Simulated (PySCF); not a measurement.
CH6Si, SMILES C[SiH3]. Heavy atoms are numbered as in [SiH3:1][CH3:2]. Hydrogens are named by the atom that carries them.

The structure is a stationary point at B3LYP-D3(BJ)/def2-TZVP. The isomer is the one that the SMILES or the coordinates give; other isomers of the formula were not compared.

These are B3LYP/def2-TZVPD in PySCF values and carry that method's errors.

Mulliken values depend strongly on the basis, most of all with diffuse functions as here. Atomic charges (e), one atom of each kind:

```json
[
 {"atom": "Si1 (SiH3)", "Mulliken": "0.36", "meta-Löwdin": "___", "IAO": "0.67"},
 {"atom": "C2 (CH3)", "Mulliken": "-0.75", "meta-Löwdin": "___", "IAO": "-0.72"},
 {"atom": "H on Si1", "Mulliken": "-0.10", "meta-Löwdin": "___", "IAO": "-0.14"},
 {"atom": "H on C2", "Mulliken": "0.23", "meta-Löwdin": "___", "IAO": "0.16"}
]
```

**Question.** What belongs in the gaps? (Estimate from the structure and the level; the computed values follow.)

**Answer.** 
- Si1 (SiH3), meta-Löwdin: 0.53
- C2 (CH3), meta-Löwdin: -0.58
- H on Si1, meta-Löwdin: -0.11
- H on C2, meta-Löwdin: 0.13
